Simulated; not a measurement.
Input file:

```yaml
crystal:
  periodic: [false, false, false]
  atoms:
    - {symbol: Ge, position_ang: [0.000000, 0.000000, 1.719100]}
    - {symbol: B, position_ang: [0.000000, 0.000000, -0.255500]}
    - {symbol: O, position_ang: [0.000000, 0.000000, -1.463600]}
basis:
  gaussian: {orbitals: STO-3G}
magnetization: {spin_polarized: false, initial_magnetization: 5}
correlation: {active_space: {ras: {orbitals: [9, 5, 3], electrons: 23, max_holes: 3, max_particles: 3}, fixed_orbitals: true}}
accuracy: high
```

```sh
$ dft run in.yaml --threads 1 --pin off --events-out ev --progress --plain --max-ram 2393MiB
```

The program prints:

```
399 factors; integrals over basis functions are off by at most 3.6e-9 eV
mean field evaluation 1: about -58493.9313 eV, gradient 9.0e0 eV
mean field evaluation 2: about -58494.0074 eV, gradient 9.0e0 eV
mean field evaluation 4: about -58494.8419 eV, gradient 1.1e0 eV
mean field evaluation 8: about -58494.8751 eV, gradient 4.2e-2 eV
mean field evaluation 16: about -58494.9934 eV, gradient 7.6e-1 eV
mean field evaluation 32: about -58494.8751 eV, gradient 9.2e-9 eV
mean field evaluation 64: about -58495.5868 eV, gradient 1.3e-2 eV
mean field evaluation 96: about -58495.5722 eV, gradient 2.8e-2 eV
mean field -58495.57222560 eV, -2149.6726295678 hartree, gradient 8.7e-8 eV, S^2 8.750000; 9 other end points of the search recorded, 0 dependent functions left out
reference -58495.57222560 eV, -2149.6726295678 hartree; 25, 20 occupied and 3, 8 virtual orbitals, 399 factors
state -58498.04668004 eV, -2149.7635640913 hartree
Total energy: -58498.04668004 eV, -2149.7635640913 hartree
```

Natural occupations: 2.0000 2.0000 1.9997 1.9997 1.9988 1.9980 1.9795 1.9537 1.4914 1.4897 1.0029 1.0004 1.0004 0.5121 0.5106 0.0480 0.0151.

Ran on 1 thread of Arm Neoverse V1, shared host: 7 s wall, 0.17 GiB peak host memory.
